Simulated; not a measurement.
Pulling on the Li1–H2 bond in LiH (multiplicity 1 held). Energies count from the point at 1.591 Å.


Signs of static correlation in cc-pVDZ, with CASSCF(2,2), from runs.

```json
[
 {"R (Å)": "1.273", "T1 of restricted CCSD": "0.013", "⟨S²⟩ of UHF": "0.000", "largest double amplitude of restricted CCSD": "0.058", "weight of the CASSCF reference in MRCISD": "0.989", "CASSCF natural occupations": "1.97 0.03"},
 {"R (Å)": "1.432", "T1 of restricted CCSD": "0.015", "⟨S²⟩ of UHF": "0.000", "largest double amplitude of restricted CCSD": "0.058", "weight of the CASSCF reference in MRCISD": "0.989", "CASSCF natural occupations": "1.96 0.04"},
 {"R (Å)": "1.591", "T1 of restricted CCSD": "0.017", "⟨S²⟩ of UHF": "0.000", "largest double amplitude of restricted CCSD": "0.056", "weight of the CASSCF reference in MRCISD": "0.990", "CASSCF natural occupations": "1.96 0.04"},
 {"R (Å)": "1.750", "T1 of restricted CCSD": "0.020", "⟨S²⟩ of UHF": "0.000", "largest double amplitude of restricted CCSD": "0.054", "weight of the CASSCF reference in MRCISD": "0.990", "CASSCF natural occupations": "1.95 0.05"},
 {"R (Å)": "1.909", "T1 of restricted CCSD": "0.024", "⟨S²⟩ of UHF": "0.000", "largest double amplitude of restricted CCSD": "0.053", "weight of the CASSCF reference in MRCISD": "0.991", "CASSCF natural occupations": "1.94 0.06"},
 {"R (Å)": "2.147", "T1 of restricted CCSD": "0.034", "⟨S²⟩ of UHF": "0.000", "largest double amplitude of restricted CCSD": "0.064", "weight of the CASSCF reference in MRCISD": "0.993", "CASSCF natural occupations": "1.92 0.08"},
 {"R (Å)": "2.386", "T1 of restricted CCSD": "0.048", "⟨S²⟩ of UHF": "0.313", "largest double amplitude of restricted CCSD": "0.068", "weight of the CASSCF reference in MRCISD": "0.994", "CASSCF natural occupations": "1.89 0.11"},
 {"R (Å)": "2.784", "T1 of restricted CCSD": "0.088", "⟨S²⟩ of UHF": "0.733", "largest double amplitude of restricted CCSD": "0.104", "weight of the CASSCF reference in MRCISD": "0.996", "CASSCF natural occupations": "1.81 0.19"},
 {"R (Å)": "3.181", "T1 of restricted CCSD": "0.153", "⟨S²⟩ of UHF": "0.887", "largest double amplitude of restricted CCSD": "0.201", "weight of the CASSCF reference in MRCISD": "0.998", "CASSCF natural occupations": "1.68 0.32"},
 {"R (Å)": "3.659", "T1 of restricted CCSD": "?", "⟨S²⟩ of UHF": "0.957", "largest double amplitude of restricted CCSD": "0.410", "weight of the CASSCF reference in MRCISD": "0.999", "CASSCF natural occupations": "1.48 0.52"},
 {"R (Å)": "4.295", "T1 of restricted CCSD": "0.369", "⟨S²⟩ of UHF": "0.988", "largest double amplitude of restricted CCSD": "?", "weight of the CASSCF reference in MRCISD": "1.000", "CASSCF natural occupations": "1.26 0.74"},
 {"R (Å)": "5.090", "T1 of restricted CCSD": "0.422", "⟨S²⟩ of UHF": "0.998", "largest double amplitude of restricted CCSD": "1.075", "weight of the CASSCF reference in MRCISD": "1.000", "CASSCF natural occupations": "1.11 0.89"},
 {"R (Å)": "6.363", "T1 of restricted CCSD": "0.405", "⟨S²⟩ of UHF": "1.000", "largest double amplitude of restricted CCSD": "1.234", "weight of the CASSCF reference in MRCISD": "1.000", "CASSCF natural occupations": "1.03 0.97"}
]
```

Question: Fill in the missing entries.

Answer: 
- 3.659, T1 of restricted CCSD: 0.255
- 4.295, largest double amplitude of restricted CCSD: 0.764

Doubts at one or more of the structures used: a restricted determinant that unrestricted orbitals would lower (R-CCSD(T)/cc-pVDZ); T1 above 0.05 (R-CCSD(T)/cc-pVDZ, U-CCSD(T)/cc-pVDZ); other coupled-cluster roots lie near (R-CCSD(T)/cc-pVDZ, U-CCSD(T)/cc-pVDZ); a spin-contaminated determinant (U-CCSD(T)/cc-pVDZ).
